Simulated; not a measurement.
Program: an electronic-structure code. Geometries: PBE0-D4/def2-TZVP. ΔE: electronic, gas phase. CCSD(T)/CBS is the MP2 limit (def2-TZVPP, def2-QZVPP) plus CCSD(T) − MP2 in def2-TZVPP, frozen cores. This one scheme is used for every species. DFT in def2-TZVPP. Each species was taken in one conformer, which may not be the lowest.

Consider the substitution at a C–C bond: `COCC=N` + H–F → `N=CF` + dimethyl ether.

| level | ΔE (eV) |
| --- | --- |
| ωB97M-V | 0.06 |
| PBE | -0.03 |
| r2SCAN | -0.02 |
| PBE0 | 0.02 |
| HF/def2-TZVPP | -0.05 |
| MP2/def2-TZVPP | 0.21 |
| SCS-MP2/def2-QZVPP | 0.18 |
| HF/CBS(def2) | -0.05 |

(1) What does CCSD(T)/CBS give? (Best estimate.)

Largest T1 diagnostic among the species: 0.013.

Answers

(1) The calculation gave: +0.21 eV. The listed levels differ from it by -0.15, -0.24, -0.23, -0.19, -0.26, 0.00, -0.03, -0.26 eV.

From PBE to PBE0 (25 % exact exchange), in def2-TZVPP and without D4, ΔE moves by +0.06 eV. The D4 term adds +0.09 eV with B3LYP and +0.05 eV with PBE0; it sums over pairs of atoms, weighted by their polarisabilities, and B3LYP, whose exchange is more repulsive, gets the larger term. In def2-TZVPP, CCSD(T) changes the Hartree–Fock value by +0.21 eV (the triples alone add +0.02 eV) and MP2 changes it by +0.26 eV.

B3LYP here is the variant with VWN-RPA as its local correlation; programs differ in this.

CCSD(T)/CBS has its own doubt, a few kJ/mol and more with outer-core shells, so smaller differences from it don't rank the levels.

Wall-clock times of runs on species here (2 to 12 atoms): PBE0-D4/def2-TZVPP single point (4 runs), 0.15 to 2.4 s each on 2 to 4 threads; CCSD(T)/def2-QZVPP single point (2 runs), 0.75 s to 5.7 min each on 2 threads. They ran on Arm Neoverse V1 or Arm Neoverse V2 (where recorded). Some hosts were shared with other jobs. The program was a development build.
